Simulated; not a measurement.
**How the TA phonon frequency at L of grey tin (α-Sn) moves with the method**

No measured value is used here.

```csv
level (code),value (cm⁻¹),cell (Å³/atom)
LDA,32,33.89
PBE,33,36.84
PBEsol,31,34.94
r²SCAN,___,35.38
```

Question: Fill in the missing entries.

Answer: 
- r²SCAN, value (cm⁻¹): 35

LDA, PBE, PBEsol, r²SCAN: the solid has no gap at this level, which affects its response. Each level is taken at its own relaxed cell. Cutoffs differ between the levels. The program's density-functional and Hartree–Fock values are scalar-relativistic unless marked +SOC, with PAW data made under PBE.
